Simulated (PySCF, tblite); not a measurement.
# N2: protonation

Wanted: protonation for N2 (`N#N`).

Programs: tblite 0.8.0 and PySCF 2.14.0, with routines of our own; each step states its level. All values are computed. Atoms count from 0.

## 1. The starting structure

2 atoms, charge 0, multiplicity 1; geometry from: start built from the parent or by distance geometry.

## 2. Relaxing the molecule with GFN2-xTB

Job settings and geometry (Å):

```
{"job": {"kind": "relax", "xc": "GFN2-xTB", "basis": "xTB"}, "charge": 0, "multiplicity": 1}
N      0.571200    -0.006100    -0.005300
N     -0.565700     0.008700    -0.023000
```

Launch:

```
OMP_NUM_THREADS=1 python redox_run.py task.json out
```

The driver reads the jobs from task.json and runs them one after another.

Output:

```text
step      E/eV     max force
  0    -156.73901    5.161
  1    -155.65069   25.253
  2    -156.83023    2.030
  3    -156.84288    0.732
  4    -156.84467    0.040
  5    -156.84467    0.001
```

The steps of the relaxation: (the energy doesn't fall at every step)

```csv
step,energy from step 0 (eV),largest force (eV/Å)
0,0.0000,5.1611
1,1.0883,25.2532
2,-0.0912,2.0304
3,-0.1039,0.7322
4,-0.1057,0.0400
5,-0.1057,0.0010
```

The bond:

```csv
bond,before (Å),after (Å),change (Å)
N0–N1,1.137,1.098,-0.039
```

The next job starts from the end point, and lists it.

## 3. Infrared spectrum with GFN2-xTB

Job settings and geometry (Å):

```
{"job": {"kind": "ir", "xc": "GFN2-xTB", "basis": "xTB"}, "charge": 0, "multiplicity": 1}
N      0.551756    -0.005864    -0.005586
N     -0.546243     0.008401    -0.022711
```

Output:

```text
mode    cm-1     km/mol
  1    2438.1      0.00
ZPE 14.583  H(298)-E 23.260  G(298)-E -33.857 kJ/mol  S 191.57 J/(mol K)
```

The strongest bands and the atoms that carry them (share of the mass-weighted mode):

```csv
cm⁻¹,km/mol,atoms
2438,0.0,"N1 50 %, N0 50 %"
```

## 4. Geometry optimisation at PBE0-D3(BJ)/def2-SVP

Job settings and geometry (Å):

```
{"job": {"xc": "PBE0", "basis": "def2-SVP", "d3": "d3bj", "grid": 1, "kind": "geom"}, "charge": 0, "multiplicity": 1}
N      0.551756    -0.005864    -0.005586
N     -0.546243     0.008401    -0.022711
```

Output:

```text
step   0  E = -109.31546710  max force = 0.001495
step   1  E = -109.31547711  max force = 0.000069
optimisation converged
```

It took 0.71 s on 1 thread of Arm Neoverse V1, shared host.

Step by step:

```csv
step,energy from step 0 (eV),largest force component (eV/Å)
0,0.0000,0.0769
1,-0.0003,0.0035
```

The bond:

```csv
bond,before (Å),after (Å),change (Å)
N0–N1,1.098,1.098,-0.000
```

The end geometry stands in the next job.

```csv
at the end point,value
point group (found at 0.08 Å tolerance),Dinfh
"rotational constants (GHz, main isotopes)","59.898, 59.898"
dipole moment (D),0.00
```

## 5. Harmonic vibrations (N₂): PBE0-D3(BJ)/def2-SVP

Job settings and geometry (Å):

```
{"job": {"xc": "PBE0", "basis": "def2-SVP", "d3": "d3bj", "grid": 2, "kind": "hessian"}, "charge": 0, "multiplicity": 1}
N     -0.540531     0.051645    -0.073865
N      0.546044    -0.049107     0.045568
```

Output:

```text
coarse grid: 2128 points
cycle   1  E = -109.3060323682  dE =  1.226e-01  |g| = 8.627e-02  |ddm| = 1.800e+00
cycle   2  E = -109.3072815671  dE = -1.249e-03  |g| = 4.166e-02  |ddm| = 1.493e-01
cycle   3  E = -109.3076836908  dE = -4.021e-04  |g| = 3.697e-03  |ddm| = 3.980e-02
cycle   4  E = -109.3076873041  dE = -3.613e-06  |g| = 5.078e-04  |ddm| = 4.269e-03
final grid: 21984 points
cycle   5  E = -109.3154763116  dE = -2.532e-06  |g| = 1.897e-03  |ddm| = 6.151e-03
cycle   6  E = -109.3154769244  dE = -6.128e-07  |g| = 1.111e-03  |ddm| = 3.185e-03
cycle   7  E = -109.3154772376  dE = -3.133e-07  |g| = 1.712e-05  |ddm| = 1.126e-03
cycle   8  E = -109.3154772377  dE = -4.644e-11  |g| = 8.882e-07  |ddm| = 2.219e-05
converged SCF energy = -109.3154772377

mode    cm-1
  1    2529.6
ZPE 15.131  H(298)-E 23.807  G(298)-E -33.307 kJ/mol  S 191.56 J/(mol K)
```

It took 2 s on 1 thread of Arm Neoverse V1, shared host.

Zero-point energy 15.13 kJ/mol (xTB gave 14.58).

## 6. Single point (N₂): M06-2X/def2-TZVP

Geometry: PBE0-D3(BJ)/def2-SVP.

Job settings and geometry (Å):

```
{"job": {"kind": "sp", "xc": "M06-2X", "basis": "def2-TZVP", "grid": 3}, "charge": 0, "multiplicity": 1}
N     -0.540531     0.051645    -0.073865
N      0.546044    -0.049107     0.045568
```

Output:

```text
coarse grid: 10240 points
cycle   1  E = -109.5283144320  dE =  1.069e-01  |g| = 1.755e-01  |ddm| = 1.346e+00
cycle   2  E = -109.5338525715  dE = -5.538e-03  |g| = 8.660e-02  |ddm| = 1.644e-01
cycle   3  E = -109.5352211835  dE = -1.369e-03  |g| = 5.864e-03  |ddm| = 6.031e-02
cycle   4  E = -109.5352304759  dE = -9.292e-06  |g| = 7.184e-04  |ddm| = 9.971e-03
final grid: 27808 points
cycle   5  E = -109.5354885263  dE = -1.908e-06  |g| = 4.830e-04  |ddm| = 3.974e-03
cycle   6  E = -109.5354885692  dE = -4.292e-08  |g| = 1.076e-04  |ddm| = 4.323e-04
cycle   7  E = -109.5354885718  dE = -2.648e-09  |g| = 3.910e-05  |ddm| = 1.177e-04
converged SCF energy = -109.5354885718
```

Wall time 0.93 s (1 thread of Arm Neoverse V1, shared host).

The fields below are evaluated on a grid from the run's orbitals.

Frontier orbitals at M06-2X/def2-TZVP, with the share of their density that lies nearest to each atom:

```csv
orbital,energy (eV),lies on
HOMO,-13.91,"N0, N1 about 50 % each"
LUMO,0.88,"N0, N1 about 50 % each"
```

ELF in a plane through or near 2 of the atoms.

Ten even steps from '0' (0.00) to '9' (0.97):
```
0000000000000000000000000000
0000000000000000000000000000
0000000000000000000000000000
0000000001111111111000000000
0000000122221111222210000000
0000013455544334455543100000
0000036777766556677876300000
0000268999877777789998620000
0001389999745885479999831000
0002489999361885659999842000
0002489999372885759999842000
0001379999735885379999831000
0000268999877777789998620000
0000036787766556678876300000
0000013455543334455543100000
0000000122221111222210000000
0000000001111111111000000000
0000000000000000000000000000
0000000000000000000000000000
0000000000000000000000000000
```
The map spans 6.3 Å across and 5.2 Å up, centred on the molecule. Atoms in the plane (x, y in Å): N0 (-0.5, 0.0), N1 (0.5, 0.0).

On the surface of density 0.002 e/bohr³ the electrostatic potential runs from -0.38 to 0.44 V.

## 7. Geometry optimisation with GFN2-xTB

This step treats N2H+, `N#[NH+]`.

Job settings and geometry (Å):

```
{"job": {"kind": "relax", "xc": "GFN2-xTB", "basis": "xTB"}, "charge": 1, "multiplicity": 1}
N     -0.524300     0.045500    -0.079100
N      0.535300    -0.040500     0.022600
H     -1.559500     0.123600    -0.103200
```

Output:

```text
step      E/eV     max force
  0    -156.30330    2.316
  1    -156.12578    7.689
  2    -156.31763    0.440
  3    -156.31894    0.195
  4    -156.31997    0.226
  5    -156.32134    0.116
  6    -156.32139    0.027
  7    -156.32140    0.002
```

Relaxation path: (the energy doesn't fall at every step)

```csv
step,energy from step 0 (eV),largest force (eV/Å)
0,0.0000,2.3164
1,0.1775,7.6887
2,-0.0143,0.4399
3,-0.0156,0.1949
4,-0.0167,0.2263
5,-0.0180,0.1164
6,-0.0181,0.0272
7,-0.0181,0.0020
```

Distances of close pairs at the start and the end, largest changes first:

```csv
bond,before (Å),after (Å),change (Å)
N0–N1,1.068,1.080,+0.012
N0–H2,1.038,1.031,-0.008
```

The next job starts from the end point, and lists it.

## 8. Harmonic vibrations with GFN2-xTB

Job settings and geometry (Å):

```
{"job": {"kind": "ir", "xc": "GFN2-xTB", "basis": "xTB"}, "charge": 1, "multiplicity": 1}
N     -0.532625     0.044178    -0.054167
N      0.542341    -0.040034     0.010640
H     -1.558214     0.124541    -0.116241
```

Output:

```text
mode    cm-1     km/mol
  1     768.6    168.60
  2     768.6    168.50
  3    2407.6     20.47
  4    3186.7    292.15
ZPE 42.656  H(298)-E 51.795  G(298)-E -8.313 kJ/mol  S 201.60 J/(mol K)
```

Which atoms move in the most intense modes:

```csv
cm⁻¹,km/mol,atoms
769,168.6,"H2 75 %, N0 21 %"
769,168.5,"H2 75 %, N0 21 %"
2408,20.5,"N1 49 %, N0 35 %, H2 16 %"
3187,292.1,"H2 80 %, N0 17 %"
```

## 9. Geometry optimisation at PBE0-D3(BJ)/def2-SVP

This step treats N₂H+, `N#[NH+]`.

Job settings and geometry (Å):

```
{"job": {"xc": "PBE0", "basis": "def2-SVP", "d3": "d3bj", "grid": 1, "kind": "geom"}, "charge": 1, "multiplicity": 1}
N     -0.532625     0.044178    -0.054167
N      0.542341    -0.040034     0.010640
H     -1.558214     0.124541    -0.116241
```

Output:

```text
step   0  E = -109.51378262  max force = 0.042636
step   1  E = -109.51441324  max force = 0.003160
step   2  E = -109.51441764  max force = 0.000189
optimisation converged
```

Run time: 0.68 s. Hardware: 1 thread of Arm Neoverse V1, shared host.

Relaxation path:

```csv
step,energy from step 0 (eV),largest force component (eV/Å)
0,0.0000,2.1924
1,-0.0172,0.1625
2,-0.0173,0.0097
```

Distances of close pairs at the start and the end, largest changes first:

```csv
bond,before (Å),after (Å),change (Å)
N0–H2,1.031,1.044,+0.014
N0–N1,1.080,1.093,+0.013
```

The next job starts from the end point, and lists it.

```csv
at the end point,value
point group (found at 0.08 Å tolerance),Cinfv
"rotational constants (GHz, main isotopes)","46.690, 46.690"
```

## 10. Harmonic vibrations (N₂H+): PBE0-D3(BJ)/def2-SVP

Job settings and geometry (Å):

```
{"job": {"xc": "PBE0", "basis": "def2-SVP", "d3": "d3bj", "grid": 2, "kind": "hessian"}, "charge": 1, "multiplicity": 1}
N     -0.531116     0.044294    -0.054326
N      0.556266    -0.041938     0.012798
H     -1.570256     0.126559    -0.118288
```

Output:

```text
coarse grid: 2744 points
cycle   1  E = -109.4695581485  dE =  6.519e-01  |g| = 3.742e-01  |ddm| = 1.938e+00
cycle   2  E = -109.4495600574  dE =  2.000e-02  |g| = 5.458e-01  |ddm| = 6.030e-01
cycle   3  E = -109.5001812362  dE = -5.062e-02  |g| = 1.946e-01  |ddm| = 3.795e-01
cycle   4  E = -109.5074902105  dE = -7.309e-03  |g| = 2.998e-02  |ddm| = 1.469e-01
cycle   5  E = -109.5076911673  dE = -2.010e-04  |g| = 1.483e-03  |ddm| = 2.285e-02
cycle   6  E = -109.5076916908  dE = -5.235e-07  |g| = 1.304e-04  |ddm| = 1.126e-03
final grid: 27360 points
cycle   7  E = -109.5144177767  dE = -4.797e-06  |g| = 2.248e-03  |ddm| = 6.397e-03
cycle   8  E = -109.5144174245  dE =  3.522e-07  |g| = 2.726e-03  |ddm| = 4.260e-03
cycle   9  E = -109.5144186461  dE = -1.222e-06  |g| = 1.429e-03  |ddm| = 2.474e-03
cycle  10  E = -109.5144190390  dE = -3.929e-07  |g| = 3.190e-05  |ddm| = 7.557e-04
cycle  11  E = -109.5144190392  dE = -1.859e-10  |g| = 5.745e-06  |ddm| = 2.117e-05
cycle  12  E = -109.5144190392  dE = -6.366e-12  |g| = 4.487e-07  |ddm| = 5.150e-06
converged SCF energy = -109.5144190392

mode    cm-1
  1     769.0
  2     769.0
  3    2449.5
  4    3411.3
ZPE 44.254  H(298)-E 53.392  G(298)-E -6.774 kJ/mol  S 201.80 J/(mol K)
```

Run time: 2.8 s. Hardware: 1 thread of Arm Neoverse V1, shared host; peak memory 0.46 GiB.

Zero-point energy 44.25 kJ/mol (xTB gave 42.66).

## 11. Single point (N₂H+): M06-2X/def2-TZVP

Geometry: PBE0-D3(BJ)/def2-SVP.

Job settings and geometry (Å):

```
{"job": {"kind": "sp", "xc": "M06-2X", "basis": "def2-TZVP", "grid": 3}, "charge": 1, "multiplicity": 1}
N     -0.531116     0.044294    -0.054326
N      0.556266    -0.041938     0.012798
H     -1.570256     0.126559    -0.118288
```

Output:

```text
coarse grid: 12712 points
cycle   1  E = -109.6698278999  dE =  6.797e-01  |g| = 4.590e-01  |ddm| = 1.463e+00
cycle   2  E = -109.6888383590  dE = -1.901e-02  |g| = 4.710e-01  |ddm| = 5.030e-01
cycle   3  E = -109.7210363532  dE = -3.220e-02  |g| = 1.837e-01  |ddm| = 2.493e-01
cycle   4  E = -109.7267772912  dE = -5.741e-03  |g| = 3.958e-02  |ddm| = 9.570e-02
cycle   5  E = -109.7270809888  dE = -3.037e-04  |g| = 2.740e-03  |ddm| = 2.244e-02
cycle   6  E = -109.7270828031  dE = -1.814e-06  |g| = 3.067e-04  |ddm| = 2.459e-03
final grid: 37616 points
cycle   7  E = -109.7274007048  dE = -1.701e-06  |g| = 7.905e-04  |ddm| = 3.732e-03
cycle   8  E = -109.7274005212  dE =  1.837e-07  |g| = 1.301e-03  |ddm| = 9.830e-04
cycle   9  E = -109.7274008279  dE = -3.067e-07  |g| = 9.775e-05  |ddm| = 5.305e-04
cycle  10  E = -109.7274008298  dE = -1.877e-09  |g| = 2.471e-05  |ddm| = 7.655e-05
converged SCF energy = -109.7274008298
```

Run time: 1.1 s. Hardware: 1 thread of Arm Neoverse V1, shared host.

[end of part 1 of 2]
